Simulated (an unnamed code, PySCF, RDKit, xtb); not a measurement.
# C2H3O+: a search for the lowest isomer

Given the formula C2H3O+ (charge +1) and nothing else, which arrangement of the atoms is the most stable in the gas at 298.15 K, and what are its properties?

Plan: many cheap relaxations first (GFN2-xTB), then density-functional screening, relaxation at r2SCAN-D4/def2-TZVP, vibrations and a final energy. The numbers are computed, not measured.

7 further runs of the same task are left out: 7 set aside as unsound or not needed.

## (1) Drawing up candidates

All bonding patterns within simple valence rules are listed by program: one Lewis structure each, at most two rings and one unusual centre or charged pair. O–O, O–halogen and N–halogen bonds and N–N–N chains are not drawn. That gives 7 candidates.

| label | SMILES | spin |
| --- | --- | --- |
| c197 | C=[C+]O | singlet |
| c331 | C#C[OH2+] | singlet |
| c408 | [CH+]1CO1 | singlet |
| c497 | [CH+]=CO | singlet |
| c536 | [CH2+]C=O | singlet |
| c710 | C[C+]=O | singlet |
| c720 | C1=C[OH+]1 | singlet |

Candidates are built by distance geometry, with a force field where one applies, in up to four conformers (letters a to d). 10 starts with atoms placed at random are added, to find patterns that the rules miss.

## (2) Cheap relaxation of all starts

All 17 starts are relaxed the same way. One of them, c720a (enumerated, embedded by distance geometry and MMFF94), in full:

start.xyz reads:

```xyz
6
c720a
C     -0.087788    -0.527878     1.738945
C     -0.301620    -0.269982     3.001278
O     -0.040653     0.784175     2.130007
H      0.070219    -1.152039     0.881619
H     -0.502789    -0.446009     4.024893
H      0.827213     1.170390     2.221841
```

Started as:

```sh
$ xtb start.xyz --gfn 2 --opt --chrg 1
```

Standard output, cut to the lines that bear on the results:

```text
* xtb version 6.7.1
[...]
          :  # basis functions                  15          :
[...]
          :  # electrons                        16          :
[...]
          :  Hamiltonian                  GFN2-xTB          :
[...]
          :  net charge                          1          :
          :  unpaired electrons                  0          :
[...]
   *** convergence criteria satisfied after 10 iterations ***
[...]
   *** GEOMETRY OPTIMIZATION CONVERGED AFTER 8 ITERATIONS ***
[...]
   *** convergence criteria satisfied after 3 iterations ***
[...]
         ::                     SUMMARY                     ::
         :::::::::::::::::::::::::::::::::::::::::::::::::::::
         :: total energy              -9.256485992899 Eh    ::
         :: gradient norm              0.000644699692 Eh/a0 ::
         :: HOMO-LUMO gap              5.073934632828 eV    ::
         ::.................................................::
         :: SCC energy                -9.386684154909 Eh    ::
         :: -> isotropic ES            0.134200584928 Eh    ::
         :: -> anisotropic ES         -0.009296774372 Eh    ::
         :: -> anisotropic XC          0.007580452668 Eh    ::
         :: -> dispersion             -0.001248052995 Eh    ::
         :: repulsion energy           0.130198162009 Eh    ::
         :: add. restraining           0.000000000000 Eh    ::
         :: total charge               1.000000000000 e     ::
         :::::::::::::::::::::::::::::::::::::::::::::::::::::
[...]
         8        2.0000           -0.7083767             -19.2759 (HOMO)
         9                         -0.5219131             -14.2020 (LUMO)
[...]
     #   Z          covCN         q      C6AA      α(0)
     1   6 C        2.747     0.124    25.257     8.229
     2   6 C        2.746     0.124    25.267     8.231
     3   8 O        2.479    -0.091    15.683     5.349
     4   1 H        0.927     0.227     0.971     1.541
     5   1 H        0.927     0.227     0.970     1.540
     6   1 H        0.801     0.389     0.505     1.117
[...]
     #   Z sym  total        # sym  WBO       # sym  WBO       # sym  WBO
 ---------------------------------------------------------------------------
     1   6 C    3.795 --     2 C    2.040     4 H    0.924     3 O    0.815
     2   6 C    3.794 --     1 C    2.040     5 H    0.924     3 O    0.814
     3   8 O    2.474 --     6 H    0.830     1 C    0.815     2 C    0.814
     4   1 H    0.948 --     1 C    0.924
     5   1 H    0.948 --     2 C    0.924
     6   1 H    0.849 --     3 O    0.830
 ---------------------------------------------------------------------------
[...]
molecular dipole:
                 x           y           z       tot (Debye)
 q only:        0.352      -0.128       4.473
   full:        0.569       0.058       4.471      11.457
molecular quadrupole (traceless):
[...]
          | TOTAL ENERGY               -9.256485992899 Eh   |
          | GRADIENT NORM               0.000644699692 Eh/α |
          | HOMO-LUMO GAP               5.073934632828 eV   |
           -------------------------------------------------
[...]
```

## (3) What the search left

17 of the 17 relaxations converged; 12 ended on a minimum already found. 5 distinct structures remain:

| label | start | SMILES after | spin | energy (kcal/mol) |
| --- | --- | --- | --- | --- |
| c710a | drawn | C[C+]=O | singlet | 0.0 |
| c280 | random and drawn | C=[C+]O | singlet | 21.4 |
| c331a | drawn and random | C#C[OH2+] | singlet | 49.3 |
| c315 | random and drawn | [CH+]1CO1 | singlet | 55.6 |
| c160 | random and drawn | C1=C[OH+]1 | singlet | 69.5 |

## (4) Screening with a density functional

A choice of the minima (the low ones first, few conformers of a pattern, up to a cap) and the lowest that fell apart get a single point at r2SCAN-D4/def2-SVP on the tight-binding geometry, and one at HF/STO-3G for comparison. The lowest singlets are also tried as triplets at the same geometry (label ending in t). The first, c710a:

input.yaml reads:

```yaml
basis:
  gaussian:
    orbitals: def2-SVP
crystal:
  periodic: [false, false, false]
  atoms:
    - {symbol: C, position_ang: [-0.331134, -0.378081, 2.226256]}
    - {symbol: C, position_ang: [0.638425, 0.529490, 2.582838]}
    - {symbol: O, position_ang: [1.423279, 1.265300, 2.870252]}
    - {symbol: H, position_ang: [-0.871920, -0.038060, 1.330155]}
    - {symbol: H, position_ang: [-1.061593, -0.508384, 3.038938]}
    - {symbol: H, position_ang: [0.115253, -1.359484, 2.005956]}
total_charge: 1
hamiltonian:
  xc: {name: r2SCAN}
  dispersion: d4
scf:
  lower_state_search: off
```

Started as:

```sh
$ dft run input.yaml --threads 2 --pin off --max-ram 4350MiB --events-out events.jsonl --progress --plain --runs-dir runs
```

Standard output:

```text
Warning: RAYON_NUM_THREADS=2 ignored (pool sized by the plan → 2); use --threads N
Functional definition: r2SCAN
  name "r2SCAN"
  parameter k0 = 0.174
  parameter k1 = 0.065
  parameter a1 = 4.9479
  exchange = r2scan_x(k0 = k0, k1 = k1, a1 = a1)
  correlation = r2scan_c
these checks for a lower state are left out or cut short: stability, starts, cluster_reference, orbital_swaps, neighbouring_geometries, increment
633 factors; their error is unknown
mean field evaluation 1: about -4146.7060 eV, gradient 6.8e1 eV
mean field evaluation 2: about -4128.7396 eV, gradient 1.2e2 eV
mean field evaluation 4: about -4155.6756 eV, gradient 4.1e0 eV
mean field evaluation 8: about -4155.6985 eV, gradient 1.4e-1 eV
mean field -4155.69858314 eV, -152.7191060967 hartree, gradient 9.7e-6 eV, S^2 0.000000; 0 other end points of the search recorded, 0 dependent functions left out
reference -4155.69858826 eV, -152.7191062847 hartree; 11, 11 occupied and 46, 46 virtual orbitals, 633 factors
Total energy: -4155.70952145 eV, -152.7195080721 hartree
Checks for a lower state left out: stability, starts, cluster_reference, orbital_swaps, neighbouring_geometries, increment
```

It took 1.1 s on 2 threads of Intel Xeon at 2.50GHz (Skylake/Cascade Lake), shared host.

Relative energies in kcal/mol, each column from its lowest structure that stays in one piece:

| label | SMILES | spin | GFN2-xTB | HF/STO-3G | r2SCAN-D4/def2-SVP |
| --- | --- | --- | --- | --- | --- |
| c710a | C[C+]=O | singlet | 0.0 | 0.0 | 0.0 |
| c280 | C=[C+]O | singlet | 21.4 | 44.3 | 40.3 |
| c315 | [CH+]1CO1 | singlet | 55.6 | 54.5 | 57.2 |
| c331a | C#C[OH2+] | singlet | 49.3 | 67.4 | 87.1 |
| c280t | C=[C+]O | triplet | – | – | 122.1 |
| c315t | [CH+]1CO1 | triplet | – | – | 166.2 |
| c710at | C[C+]=O | triplet | – | – | 175.0 |

## (5) Refinement at r2SCAN-D4/def2-TZVP

3 candidates are relaxed at r2SCAN-D4/def2-TZVP (chosen among the lowest in one piece). The first, c710a:

Changes to input.yaml since step 4:

```diff
@@ -1,4 +1 @@
-basis:
-  gaussian:
-    orbitals: def2-SVP
 crystal:
@@ -12,2 +9,5 @@
     - {symbol: H, position_ang: [0.115253, -1.359484, 2.005956]}
+basis:
+  gaussian:
+    orbitals: def2-TZVP
 total_charge: 1
@@ -17,2 +17,4 @@
 scf:
-  lower_state_search: off
+  lower_state_search: "off"
+relax:
+  f_tol: 0.003
```

Started as:

```sh
$ dft run input.yaml --threads 2 --pin off --max-ram 4350MiB --events-out events.jsonl --progress --plain --runs-dir runs
```

Standard output, cut to the lines that bear on the results:

```text
Warning: RAYON_NUM_THREADS=2 ignored (pool sized by the plan → 2); use --threads N
[...]
Functional definition: r2SCAN
  name "r2SCAN"
[...]
643 factors; their error is unknown
[...]
mean field -4160.63034167 eV, -152.9003448797 hartree, gradient 6.1e-6 eV, S^2 0.000000; 0 other end points of the search recorded, 0 dependent functions left out
[...]
reference -4160.63034928 eV, -152.9003451595 hartree; 11, 11 occupied and 100, 100 virtual orbitals, 643 factors
relax step   1: F+E_penalty+E_count = -4160.64127486 eV  Δ(F+E_penalty+E_count) = +0.000e0 eV  max|allowed force component| = 1.267e0 eV/Å  Δτ_max = 0.0000 Å  (16 SCF iters, accepted)
[...]
relax step   3: F+E_penalty+E_count = -4160.67744783 eV  Δ(F+E_penalty+E_count) = -9.665e-3 eV  max|allowed force component| = 4.423e-2 eV/Å  Δτ_max = 0.0177 Å  (22 SCF iters, accepted)
[...]
relax step   4: F+E_penalty+E_count = -4160.67751312 eV  Δ(F+E_penalty+E_count) = -6.529e-5 eV  max|allowed force component| = 2.631e-3 eV/Å  Δτ_max = 0.0013 Å  (24 SCF iters, accepted)
Total energy: -4160.67752077 eV, -152.9020786798 hartree
Atom 0 at    -0.355534    -0.400794     2.217166 Å, force    -0.001142    -0.001568     0.000104 eV/Å
Atom 1 at     0.641424     0.532546     2.583693 Å, force    -0.002319    -0.000539    -0.002631 eV/Å
Atom 2 at     1.428550     1.269871     2.872604 Å, force    -0.000101    -0.001101     0.001063 eV/Å
Atom 3 at    -0.870246    -0.025974     1.322043 Å, force     0.001312     0.000400     0.001160 eV/Å
Atom 4 at    -1.061734    -0.501467     3.052495 Å, force     0.001582     0.001090    -0.000223 eV/Å
Atom 5 at     0.129849    -1.363401     2.006393 Å, force     0.000668     0.001719     0.000527 eV/Å
Dipole moment:    -0.432774    -0.405300    -0.158951 e Å
Checks for a lower state left out: stability, starts, cluster_reference, orbital_swaps, neighbouring_geometries, increment
```

Wall time 8.7 s (2 threads of Intel Xeon at 2.50GHz (Skylake/Cascade Lake), shared host).

Energy change by step (eV): 0.0000, -0.0265, -0.0362, -0.0362.

After the run. Bond lengths: C1–C2 1.414 Å, C2–O3 1.117 Å, C1–H4 1.098 Å, C1–H5 1.098 Å, C1–H6 1.098 Å. Angles: C1–C2–O3 180.0°, C2–C1–H4 108.4°, C2–C1–H5 108.5°, C2–C1–H6 108.5°, H4–C1–H5 110.5°, H4–C1–H6 110.5°, H5–C1–H6 110.5°.

## (6) The relaxed candidates

| label | spin | r2SCAN-D4/def2-SVP (kcal/mol) | r2SCAN-D4/def2-TZVP, relaxed (kcal/mol) | time |
| --- | --- | --- | --- | --- |
| c710a | singlet | 0.0 | 0.0 | 8.7 s |
| c280 | singlet | 40.3 | 40.0 | 25 s |
| c315 | singlet | 57.2 | 55.4 | 17 s |

c710a: Bond lengths: C1–C2 1.414 Å, C2–O3 1.117 Å, C1–H4 1.098 Å, C1–H5 1.098 Å, C1–H6 1.098 Å. Angles: C1–C2–O3 180.0°, C2–C1–H4 108.4°, C2–C1–H5 108.5°, C2–C1–H6 108.5°, H4–C1–H5 110.5°, H4–C1–H6 110.5°, H5–C1–H6 110.5°.

c280: Bond lengths: C1–C2 1.271 Å, C2–O3 1.223 Å, O3–H4 0.988 Å, C1–H5 1.091 Å, C1–H6 1.091 Å. Angles: C1–C2–O3 173.6°, C2–C1–H5 120.1°, C2–C1–H6 120.1°, C2–O3–H4 116.4°, H5–C1–H6 119.8°.

c315: Bond lengths: C1–C2 1.424 Å, C1–O3 1.235 Å, C2–H4 1.086 Å, C2–H5 1.086 Å, C1–H6 1.092 Å. Angles: C2–C1–O3 74.2°, C1–C2–H4 119.4°, C1–C2–H5 119.4°, C2–C1–H6 153.7°, O3–C1–H6 132.1°, H4–C2–H5 121.1°. A long bond or contact: C2–O3 1.611 Å.

## (7) Are they minima? Harmonic frequencies

The lowest few in one piece go on as finalists. Harmonic vibrations at r2SCAN-D4/def2-TZVP test each finalist and give the zero-point energy and the thermal terms. The first, c710a:

input.yaml reads:

```yaml
basis:
  gaussian: {orbitals: def2-TZVP}
crystal:
  periodic: [false, false, false]
  atoms:
    - {symbol: C, position_ang: [-0.355534, -0.400794, 2.217166]}
    - {symbol: C, position_ang: [0.641424, 0.532546, 2.583693]}
    - {symbol: O, position_ang: [1.428550, 1.269871, 2.872604]}
    - {symbol: H, position_ang: [-0.870246, -0.025974, 1.322043]}
    - {symbol: H, position_ang: [-1.061734, -0.501467, 3.052495]}
    - {symbol: H, position_ang: [0.129849, -1.363401, 2.006393]}
total_charge: 1
hamiltonian: {xc: r2scan, dispersion: d4}
scf: {lower_state_search: "off"}
phonons: {}
```

Started as:

```sh
$ dft run input.yaml --threads 2 --pin off --max-ram 4350MiB --events-out events.jsonl --progress --plain --runs-dir runs
```

Standard output, cut to the lines that bear on the results:

```text
Warning: RAYON_NUM_THREADS=2 ignored (pool sized by the plan → 2); use --threads N
Functional definition: r2SCAN
  name "r2SCAN"
[...]
643 factors; their error is unknown
[...]
mean field -4160.66659461 eV, -152.9016771510 hartree, gradient 1.7e-6 eV, S^2 0.000000; 0 other end points of the search recorded, 0 dependent functions left out
[...]
reference -4160.66660226 eV, -152.9016774320 hartree; 11, 11 occupied and 100, 100 virtual orbitals, 643 factors
[...]
643 factors; their error is unknown
mean field -4160.66643918 eV, -152.9016714390 hartree, gradient 5.5e-6 eV, S^2 0.000000; 0 other end points of the search recorded, 0 dependent functions left out
[...]
reference -4160.66644683 eV, -152.9016717200 hartree; 11, 11 occupied and 100, 100 virtual orbitals, 643 factors
[...]
643 factors; their error is unknown
[...]
reference -4160.66658616 eV, -152.9016768402 hartree; 11, 11 occupied and 100, 100 virtual orbitals, 643 factors
Total energy: -4160.67752078 eV, -152.9020786801 hartree
Atom 0 at    -0.355534    -0.400794     2.217166 Å, force    -0.001141    -0.001588     0.000104 eV/Å
Atom 1 at     0.641424     0.532546     2.583693 Å, force    -0.002270    -0.000490    -0.002628 eV/Å
Atom 2 at     1.428550     1.269871     2.872604 Å, force    -0.000139    -0.001138     0.001055 eV/Å
Atom 3 at    -0.870246    -0.025974     1.322043 Å, force     0.001308     0.000408     0.001157 eV/Å
Atom 4 at    -1.061734    -0.501467     3.052495 Å, force     0.001577     0.001086    -0.000221 eV/Å
Atom 5 at     0.129849    -1.363401     2.006393 Å, force     0.000665     0.001723     0.000533 eV/Å
Dipole moment:    -0.432774    -0.405300    -0.158951 e Å
Vibrations: 419.56 419.67 938.95 1014.13 1014.16 1348.46 1383.96 1384.06 2360.77 2997.62 3085.19 3085.26 cm⁻¹, zero-point energy 1.205857 eV
Checks for a lower state left out: stability, starts, cluster_reference, orbital_swaps, neighbouring_geometries, increment
```

Wall time 67 s (2 threads of Intel Xeon at 2.50GHz (Skylake/Cascade Lake), shared host).

## (8) Thermal terms of the finalists

At 298.15 K and 1 atm, ideal gas, rigid rotor and harmonic oscillator:

| label | SMILES | spin | point group | lowest mode (cm⁻¹) | zero-point (kcal/mol) | G − E (kcal/mol) |
| --- | --- | --- | --- | --- | --- | --- |
| c710a | C[C+]=O | singlet | C3v | 420 | 27.8 | 13.4 |
| c280 | C=[C+]O | singlet | Cs | 373 | 26.9 | 11.8 |
| c315 | [CH+]1CO1 | singlet | Cs | 545 | 27.9 | 12.9 |

## (9) The final energy

Each finalist gets a single point at CCSD(T)/def2-TZVPP.

c710a, CCSD(T)/def2-TZVPP:

Changes to input.yaml since step 7:

```diff
@@ -1,3 +1 @@
-basis:
-  gaussian: {orbitals: def2-TZVP}
 crystal:
@@ -11,5 +9,6 @@
     - {symbol: H, position_ang: [0.129849, -1.363401, 2.006393]}
+basis:
+  gaussian: {orbitals: def2-TZVPP}
+correlation: {method: ccsd_t, frozen_orbitals: {O: 1, H: 0, C: 1}}
 total_charge: 1
-hamiltonian: {xc: r2scan, dispersion: d4}
-scf: {lower_state_search: "off"}
-phonons: {}
+magnetization: {spin_polarized: false, initial_magnetization: 0}
```

Started as:

```sh
$ dft run input.yaml --threads 2 --pin off --max-ram 4350MiB --events-out events.jsonl --progress --plain --runs-dir runs
```

Standard output, cut to the lines that bear on the results:

```text
Warning: RAYON_NUM_THREADS=2 ignored (pool sized by the plan → 2); use --threads N
Functional definition: HF
  name "HF"
[...]
817 factors; integrals over basis functions are off by at most 9.4e-4 eV
[...]
mean field -4139.47334643 eV, -152.1228396455 hartree, gradient 2.1e-6 eV, S^2 0.000000; 0 other end points of the search recorded, 0 dependent functions left out
3 core orbitals not correlated: weight in the atoms' cores, before any rotation towards them, 1.000 or more for the frozen orbitals, at most 0.000 for the correlated occupied ones
reference -4139.47334643 eV, -152.1228396455 hartree; 8, 8 occupied and 124, 124 virtual orbitals, 817 factors
second order -14.44702996 eV of doubles, -0.00000000 eV of singles
cycle   1  -14.21759420 eV  change    2.3e-1 eV  update   1.0e-1
[...]
cycle   9  -14.75917155 eV  change   -1.8e-6 eV  update   7.1e-6
perturbative correction -0.65643568 eV, -0.0241235663 hartree
Total energy: -4154.88895366 eV, -152.6893527623 hartree
```

Wall time 13 s (2 threads of Intel Xeon at 2.50GHz (Skylake/Cascade Lake), shared host); peak memory 0.75 GiB.

## (10) c280 at CCSD(T)/def2-TZVPP

input.yaml reads:

```yaml
crystal:
  periodic: [false, false, false]
  atoms:
    - symbol: C
      position_ang: [-0.448284, 1.384419, 0.512593]
    - symbol: C
      position_ang: [-0.612371, 0.739382, -0.569962]
    - symbol: O
      position_ang: [-0.904364, 0.140138, -1.595088]
    - symbol: H
      position_ang: [-0.152287, -0.239160, -2.111874]
    - symbol: H
      position_ang: [-0.292414, 2.464059, 0.488034]
    - symbol: H
      position_ang: [-0.431920, 0.856043, 1.467116]
basis:
  gaussian:
    orbitals: def2-TZVPP
total_charge: 1
correlation:
  method: ccsd_t
  frozen_orbitals: {O: 1, H: 0, C: 1}
```

Started as:

```sh
$ dft run input.yaml --threads 2 --pin off --max-ram 4350MiB --events-out events.jsonl --progress --plain --runs-dir runs
```

Standard output, cut to the lines that bear on the results:

```text
Warning: RAYON_NUM_THREADS=2 ignored (pool sized by the plan → 2); use --threads N
Functional definition: HF
  name "HF"
[...]
821 factors; integrals over basis functions are off by at most 8.2e-4 eV
[...]
mean field -4137.66652305 eV, -152.0564401112 hartree, gradient 2.3e-6 eV, S^2 0.000000; 0 other end points of the search recorded, 0 dependent functions left out
3 core orbitals not correlated: weight in the atoms' cores, before any rotation towards them, 1.000 or more for the frozen orbitals, at most 0.000 for the correlated occupied ones
reference -4137.66652305 eV, -152.0564401112 hartree; 8, 8 occupied and 124, 124 virtual orbitals, 821 factors
second order -14.18021851 eV of doubles, -0.00000000 eV of singles
cycle   1  -14.22753721 eV  change   -4.7e-2 eV  update   9.5e-2
[...]
cycle   9  -14.70916409 eV  change   -1.4e-5 eV  update   1.3e-5
perturbative correction -0.64345322 eV, -0.0236464696 hartree
Total energy: -4153.01914036 eV, -152.6206383907 hartree
```

Run time: 12 s. Hardware: 2 threads of Intel Xeon at 2.50GHz (Skylake/Cascade Lake), shared host; peak memory 0.74 GiB.

## (11) Putting it together

Energies in kcal/mol from c710a; G adds the thermal terms to the CCSD(T)/def2-TZVPP energy. The columns left of the relaxed level are at the tight-binding geometries.

| label | SMILES | spin | GFN2-xTB | HF/STO-3G | r2SCAN-D4/def2-SVP | r2SCAN-D4/def2-TZVP | HF/def2-TZVPP | MP2/def2-TZVPP | CCSD(T)/def2-TZVPP | G | share at equilibrium | T1 |
| --- | --- | --- | --- | --- | --- | --- | --- | --- | --- | --- | --- | --- |
| c710a | C[C+]=O | singlet | 0.0 | 0.0 | 0.0 | 0.0 | 0.0 | 0.0 | 0.0 | 0.0 | 100.0 % | 0.016 |
| c280 | C=[C+]O | singlet | 21.4 | 44.3 | 40.3 | 40.0 | 41.7 | 47.8 | 43.1 | 41.6 | < 0.1 % | 0.018 |
| c315 | [CH+]1CO1 | singlet | 55.6 | 54.5 | 57.2 | 55.4 | 59.8 | 58.0 | 55.4 | 54.9 | < 0.1 % | 0.021 |

Lowest found: c710a, `C[C+]=O`, a singlet of point group C3v. Bond lengths: C1–C2 1.414 Å, C2–O3 1.117 Å, C1–H4 1.098 Å, C1–H5 1.098 Å, C1–H6 1.098 Å. Angles: C1–C2–O3 180.0°, C2–C1–H4 108.4°, C2–C1–H5 108.5°, C2–C1–H6 108.5°, H4–C1–H5 110.5°, H4–C1–H6 110.5°, H5–C1–H6 110.5°.

```xyz
6

C    -0.3555   -0.4008    2.2172
C     0.6414    0.5325    2.5837
O     1.4285    1.2699    2.8726
H    -0.8702   -0.0260    1.3220
H    -1.0617   -0.5015    3.0525
H     0.1298   -1.3634    2.0064
```

## (12) Density, orbitals and dipole (PBE0/def2-TZVPD)

input.yaml reads:

```yaml
crystal:
  periodic: [false, false, false]
  atoms:
    - {symbol: C, position_ang: [-0.355534, -0.400794, 2.217166]}
    - {symbol: C, position_ang: [0.641424, 0.532546, 2.583693]}
    - {symbol: O, position_ang: [1.428550, 1.269871, 2.872604]}
    - {symbol: H, position_ang: [-0.870246, -0.025974, 1.322043]}
    - {symbol: H, position_ang: [-1.061734, -0.501467, 3.052495]}
    - {symbol: H, position_ang: [0.129849, -1.363401, 2.006393]}
basis:
  gaussian:
    orbitals: def2-TZVPD
total_charge: 1
hamiltonian:
  xc: pbe0
output: {forces: true, orbitals: {seedname: orbitals}}
```

Started as:

```sh
$ dft run input.yaml --threads 2 --pin off --max-ram 4350MiB --events-out events.jsonl --progress --plain --runs-dir runs
```

Standard output, cut to the lines that bear on the results:

```text
Warning: RAYON_NUM_THREADS=2 ignored (pool sized by the plan → 2); use --threads N
Functional definition: PBE0
  name "PBE0"
[...]
685 factors; their error is unknown
[...]
mean field -4158.14155675 eV, -152.8088837208 hartree, gradient 3.1e-5 eV, S^2 0.000000; 0 other end points of the search recorded, 0 dependent functions left out
[...]
reference -4158.14158118 eV, -152.8088846188 hartree; 11, 11 occupied and 130, 130 virtual orbitals, 685 factors
Total energy: -4158.14158118 eV, -152.8088846188 hartree
Atom 0 at    -0.355534    -0.400794     2.217166 Å, force    -0.098348    -0.092606    -0.035625 eV/Å
Atom 1 at     0.641424     0.532546     2.583693 Å, force     0.612105     0.574951     0.222935 eV/Å
Atom 2 at     1.428550     1.269871     2.872604 Å, force    -0.538169    -0.505114    -0.196432 eV/Å
Atom 3 at    -0.870246    -0.025974     1.322043 Å, force     0.007932     0.007651     0.002731 eV/Å
Atom 4 at    -1.061734    -0.501467     3.052495 Å, force     0.007958     0.007775     0.003469 eV/Å
Atom 5 at     0.129849    -1.363401     2.006393 Å, force     0.008521     0.007343     0.002923 eV/Å
Dipole moment:    -0.427839    -0.400685    -0.157131 e Å
```

It took 2.9 s on 2 threads of Intel Xeon at 2.50GHz (Skylake/Cascade Lake), shared host.

[end of part 1 of 2]
